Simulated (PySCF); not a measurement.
Gas-phase reaction: C4H6 (butadiene) + C5H6 (cyclopentadiene) ⇌ 3 C3H4 (cyclic)

Computed with PySCF (xtb for GFN2) and rigid-rotor harmonic-oscillator thermochemistry at 1 bar. 'Table' is the NASA 1993 thermochemical table (part measured, part estimated). † marks an energy on the PBE0/def2-TZVP geometry and frequencies; other levels use their own. CCSD(T) freezes the core. 6-31G* has spherical d functions here. All species are closed-shell singlets. B3LYP is the form with VWN-RPA correlation. CCSD(T) isn't extrapolated to the basis-set limit. The table's entry may be an old estimate for C5H6 (cyclopentadiene), C3H4 (cyclic) (not checked at source). Warning, point group unlike the PBE0 one: C5H6 (cyclopentadiene) (GFN2-xTB).

```tsv
level	ΔH°(298 K), kJ
table	587.0
B3LYP/6-31G*	…
B3LYP/def2-TZVP†	593.8
BLYP/def2-TZVP†	…
CCSD(T)/def2-SVP†	…
GFN2-xTB	572.1
HF/def2-TZVP†	…
PBE0/def2-QZVP†	587.6
PBE0/def2-TZVP	588.0
r2SCAN/def2-TZVP†	603.6
LDA/def2-TZVP†	621.7
ωB97X-V/def2-TZVP†	581.6
```

**Question.** Some entries are withheld; supply them.

**Answer.** 
- B3LYP/6-31G*, ΔH°(298 K), kJ: 598.8
- BLYP/def2-TZVP†, ΔH°(298 K), kJ: 581.1
- CCSD(T)/def2-SVP†, ΔH°(298 K), kJ: 595.3
- HF/def2-TZVP†, ΔH°(298 K), kJ: 608.2
